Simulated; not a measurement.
Total energies of C5⁻ from the program at r2SCAN-D4/def2-TZVPD, gas phase (1 Eh = 27.2114 eV = 2625.5 kJ/mol). The reference geometry is relaxed at PBE-D4/def2-SVPD.

```xyz
5

C    -0.130   -0.708    1.098
C     0.120    0.722   -1.091
C     0.243    1.430   -2.174
C    -0.255   -1.416    2.182
C     0.021   -0.028   -0.016
```

```json
{"state": "charge -1 doublet", "geometry": "reference", "energy (Eh)": "-190.26530"}
{"state": "charge 0 singlet", "geometry": "reference", "energy (Eh)": "-190.15362"}
{"state": "charge -1 quartet", "geometry": "relaxed at PBE-D4/def2-SVPD", "energy (Eh)": "-190.19913"}
```

Task: Work out the vertical ionisation energy to the singlet.

Result: E(charge 0 singlet) − E(charge -1 doublet) = -190.15362 − (-190.26530) = 0.11168 Eh = 3.04 eV. For comparison, −ε of the highest occupied level of the spin that leaves is 0.37 eV at this level, 2.67 eV less.

Task: Which of the charge -1 states is lowest, and how far above it are the others?

Result: The doublet. quartet: -190.19913 − (-190.26530) = 0.06617 Eh = 173.7 kJ/mol.

The restricted singlet is unstable towards broken spin symmetry in Hartree–Fock (as tested in another run); at r2SCAN-D4/def2-TZVPD this wasn't settled. 

The structure comes from a short search, and lower isomers may exist.

Cost: 3 timed runs behind this (r2SCAN-D4/def2-TZVPD single point; inputs of 5 atoms) needed 1.6 to 12 s of wall time each, on 4 threads of Arm Neoverse V2. Launch command: `dft run in.yaml --threads 4 --pin off --events-out ev --progress --plain --max-ram 3916MiB`. The hosts were shared, and the program was a development build.
